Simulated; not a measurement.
Input (PBE/def2-TZVPD):

Input:
```yaml
crystal:
  periodic: [false, false, false]
  atoms:
    - {symbol: H, position_ang: [0.00000000, 0.00000000, 0.00000000]}
basis:
  gaussian:
    orbitals: def2-TZVPD
hamiltonian:
  xc: {name: PBE}
total_charge: -1
scf: {lower_state_search: full}
```

End of the output:

```
integrals: 0.00 GiB planned
44 factors; their error is unknown
mean field: 0.04 GiB planned
mean field evaluation 1: about -13.3659 eV, gradient 5.4e0 eV
mean field evaluation 2: about -13.4809 eV, gradient 3.3e0 eV
mean field evaluation 4: about -13.5390 eV, gradient 1.0e-2 eV
mean field evaluation 8: about -13.5371 eV, gradient 2.5e-5 eV
mean field -13.53710455 eV, -0.4974794163 hartree, gradient 2.5e-5 eV, S^2 0.000000; 0 other end points of the search recorded, 0 dependent functions left out
reference -13.53712097 eV, -0.4974800198 hartree; 1, 1 occupied and 8, 8 virtual orbitals, 44 factors
Total energy: -13.53712097 eV, -0.4974800198 hartree
```
